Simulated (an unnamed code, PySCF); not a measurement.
Molecule: trans-1,3,3,3-tetrafluoropropene, C$_{3}$H$_{2}$F$_{4}$, net charge 0, singlet state. SMILES: F/C=C/C(F)(F)F
Coordinates optimised at B3LYP-D3(BJ)/def2-TZVP (unnamed code):
```
C
C 1 1.3197
F 2 1.3360 1 121.33
H 2 1.0810 1 125.77 3 -180.00
H 1 1.0811 2 121.74 4 -180.00
C 1 1.4880 5 116.37 2 -180.00
F 6 1.3480 1 112.87 5 180.00
F 6 1.3505 7 107.24 1 122.95
F 6 1.3505 7 107.24 8 114.10
```


Quantity: enthalpy of formation at 298 K (from the atomisation energy, B3LYP-D3(BJ)/def2-TZVP harmonic zero-point and thermal terms from PySCF, and the atoms' enthalpies of formation in the G2/97 table; no spin-orbit terms, and no core term in the frozen-core levels), in kcal/mol. Valence correlation only, unless marked. UHF or UKS for open shells. Spin-orbit coupling is left out. No relativistic terms. The coupled-cluster limit lacks core correlation, which all-electron functionals hold. Basis-set limits of correlation are two-point, X^-3; Hartree-Fock from the larger set.

```csv
level,program,enthalpy of formation at 298 K (kcal/mol),minus last row
BLYP-D4/def2-TZVPD,unnamed code + dftd4,-201.3,-5.6
revPBE/def2-TZVPD,unnamed code,-189.5,6.2
r2SCAN/def2-TZVPD,unnamed code,-202.0,-6.3
B97M-V/def2-TZVPD,unnamed code,-195.2,0.5
PBE0/STO-3G,unnamed code,-254.0,-58.3
wB97X/def2-TZVPD,unnamed code,-195.9,-0.2
B2GP-PLYP/def2-TZVPD,unnamed code,-182.5,13.2
B2PLYP-D4/def2-TZVPD,unnamed code + dftd4,-187.4,8.3
CCSD(T)/cc-pVTZ,unnamed code,-168.9,26.8
"CCSD(T)/CBS(aug-cc-pVTZ,aug-cc-pVQZ)",unnamed code,-195.7,0.0
```
